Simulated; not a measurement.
Computed with frozen-core CCSD(T)/cc-pVTZ // B3LYP-D3(BJ)/def2-TZVP.

Input:
```yaml
crystal:
  periodic: [false, false, false]
  atoms:
    - { symbol: C, position_ang: [-1.304898, -0.271502, -0.026148] }
    - { symbol: C, position_ang: [0.000186, 0.381637, -0.449608] }
    - { symbol: C, position_ang: [1.305185, 0.068203, 0.262709] }
    - { symbol: O, position_ang: [-0.000384, 1.160526, -1.365658] }
    - { symbol: H, position_ang: [-1.110404, -1.341829, 0.068761] }
    - { symbol: H, position_ang: [-2.099358, -0.060661, -0.735589] }
    - { symbol: H, position_ang: [-1.537596, 0.145583, 0.959085] }
    - { symbol: H, position_ang: [1.541202, -0.968821, 0.002063] }
    - { symbol: H, position_ang: [2.098033, 0.738779, -0.054793] }
    - { symbol: H, position_ang: [1.110024, 0.138388, 1.334738] }
basis:
  gaussian: { orbitals: cc-pVTZ }
correlation:
  method: ccsd_t
total_charge: 1
magnetization:
  spin_polarized: true
  initial_magnetization: 1
```

Output:

```
Functional definition: HF
1163 factors; integrals over basis functions are off by at most 1.0e-3 eV
mean field evaluation 1: about -5212.2726 eV, gradient 2.9e1 eV
mean field evaluation 2: about -5212.2730 eV, gradient 2.9e1 eV
mean field evaluation 4: about -5216.7613 eV, gradient 5.0e0 eV
mean field evaluation 8: about -5217.2934 eV, gradient 2.1e-1 eV
mean field evaluation 16: about -5216.7635 eV, gradient 5.0e0 eV
mean field evaluation 32: about -5208.4121 eV, gradient 1.3e1 eV
mean field evaluation 64: about -5214.6103 eV, gradient 1.4e-3 eV
mean field -5217.29370370 eV, -191.7320072023 hartree, gradient 2.9e-6 eV, S^2 0.772325; 2 other end points of the search recorded, 0 dependent functions left out
determinant -5217.29370370 eV, -191.7320072023 hartree, with singles and doubles -5237.14589140 eV, -192.4615616438 hartree
determinant -5214.61027616 eV, -191.6333930591 hartree, with singles and doubles -5234.07629122 eV, -192.3487559180 hartree
4 core orbitals not correlated
reference -5217.29370370 eV, -191.7320072023 hartree; 12, 11 occupied and 188, 189 virtual orbitals, 1163 factors
second order -18.32857581 eV of doubles, -0.00000000 eV of singles
cycle   1  -19.59047478 eV  change    -1.8e0 eV  update   2.6e-2
cycle   2  -19.63978722 eV  change   -4.9e-2 eV  update   6.5e-3
cycle   3  -19.64090611 eV  change   -1.1e-3 eV  update   3.1e-3
cycle   4  -19.64520156 eV  change   -4.3e-3 eV  update   1.8e-3
cycle   5  -19.64794866 eV  change   -2.7e-3 eV  update   1.0e-3
cycle   6  -19.64965529 eV  change   -1.7e-3 eV  update   4.5e-4
cycle   7  -19.64990606 eV  change   -2.5e-4 eV  update   1.5e-4
cycle   8  -19.65000697 eV  change   -1.0e-4 eV  update   6.8e-5
cycle   9  -19.64994117 eV  change    6.6e-5 eV  update   3.4e-5
cycle  10  -19.64993876 eV  change    2.4e-6 eV  update   1.4e-5
perturbative correction -0.80248337 eV, -0.0294907200 hartree
Total energy: -5237.74612583 eV, -192.4836198524 hartree
```

Cost: about 27 core-minutes (a rough figure).
